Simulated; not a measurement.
Isolated molecules relaxed with PBE0-D4/def2-TZVP; ΔE leaves out vibrations. CBS: MP2 limit from def2 TZ/QZ plus the TZ coupled-cluster correction, frozen cores. Functionals use def2-TZVPP. B3LYP here is the variant with VWN-RPA as its local correlation; programs differ in this. Each species was taken in one conformer, which may not be the lowest.

Reaction (substitution at a C–C bond): `CCOC(F)F` + `NC(O)(F)F` → `COC(N)(F)F` + `COC(F)F`

```json
{"level": "PBE-D4", "ΔE (kcal/mol)": "13.6", "difference from CCSD(T)/CBS": "-0.3"}
{"level": "r2SCAN-D4", "ΔE (kcal/mol)": "13.5", "difference from CCSD(T)/CBS": "-0.4"}
{"level": "PBE0-D4", "ΔE (kcal/mol)": "14.1", "difference from CCSD(T)/CBS": "0.2"}
{"level": "B3LYP-D4", "ΔE (kcal/mol)": "12.6", "difference from CCSD(T)/CBS": "-1.3"}
{"level": "ωB97X-V", "ΔE (kcal/mol)": "12.9", "difference from CCSD(T)/CBS": "-1.0"}
{"level": "ωB97M-V", "ΔE (kcal/mol)": "13.6", "difference from CCSD(T)/CBS": "-0.3"}
{"level": "B2PLYP", "ΔE (kcal/mol)": "13.2", "difference from CCSD(T)/CBS": "-0.7"}
{"level": "PBE", "ΔE (kcal/mol)": "13.7", "difference from CCSD(T)/CBS": "-0.2"}
{"level": "r2SCAN", "ΔE (kcal/mol)": "13.5", "difference from CCSD(T)/CBS": "-0.4"}
{"level": "PBE0", "ΔE (kcal/mol)": "14.2", "difference from CCSD(T)/CBS": "0.3"}
{"level": "B3LYP", "ΔE (kcal/mol)": "12.8", "difference from CCSD(T)/CBS": "-1.1"}
{"level": "HF/def2-TZVPP", "ΔE (kcal/mol)": "12.4", "difference from CCSD(T)/CBS": "-1.5"}
{"level": "MP2/def2-TZVPP", "ΔE (kcal/mol)": "14.6", "difference from CCSD(T)/CBS": "0.7"}
{"level": "SCS-MP2/def2-TZVPP", "ΔE (kcal/mol)": "13.5", "difference from CCSD(T)/CBS": "-0.4"}
{"level": "CCSD/def2-TZVPP", "ΔE (kcal/mol)": "13.6", "difference from CCSD(T)/CBS": "-0.3"}
{"level": "CCSD(T)/def2-TZVPP", "ΔE (kcal/mol)": "13.5", "difference from CCSD(T)/CBS": "-0.4"}
{"level": "HF/def2-QZVPP", "ΔE (kcal/mol)": "12.3", "difference from CCSD(T)/CBS": "-1.6"}
{"level": "MP2/def2-QZVPP", "ΔE (kcal/mol)": "14.8", "difference from CCSD(T)/CBS": "0.9"}
{"level": "SCS-MP2/def2-QZVPP", "ΔE (kcal/mol)": "13.8", "difference from CCSD(T)/CBS": "-0.1"}
{"level": "HF/CBS(def2)", "ΔE (kcal/mol)": "12.3", "difference from CCSD(T)/CBS": "-1.6"}
{"level": "MP2/CBS(def2)", "ΔE (kcal/mol)": "15.0", "difference from CCSD(T)/CBS": "1.1"}
{"level": "CCSD/CBS(def2)", "ΔE (kcal/mol)": "14.0", "difference from CCSD(T)/CBS": "0.1"}
{"level": "CCSD(T)/CBS", "ΔE (kcal/mol)": "13.9", "difference from CCSD(T)/CBS": "0"}
```

Largest T1 diagnostic among the species: 0.011.

In def2-TZVPP, CCSD(T) changes the Hartree–Fock value by +1.2 kcal/mol (the triples alone add −0.1 kcal/mol) and MP2 changes it by +2.2 kcal/mol.

CCSD(T)/CBS has its own doubt, a few kJ/mol and more with outer-core shells, so smaller differences from it don't rank the levels.

Wall times of runs on species here (8 to 12 atoms): PBE-D4/def2-TZVPP single point (4 runs), 2.1 to 2.8 s each on 2 to 4 threads; B3LYP-D4/def2-TZVPP single point (4 runs), 3.1 to 5.5 s each on 2 to 4 threads; wB97X-V/def2-TZVPP single point (4 runs), 6.5 to 8.5 s each on 2 to 4 threads; wB97M-V/def2-TZVPP single point (4 runs), 8.5 to 13 s each on 2 to 4 threads; MP2/def2-QZVPP single point (4 runs), 20 to 42 s each on 2 to 4 threads; CCSD(T)/def2-TZVPP single point (4 runs), 2.6 s to 6.8 min each on 2 to 4 threads, plus one NVIDIA H100 GPU for one of the runs. They ran on various AMD EPYC, Arm Neoverse and Intel Xeon processors (where recorded). Some hosts and some GPUs were shared, so the times are rough. The program was a development build.
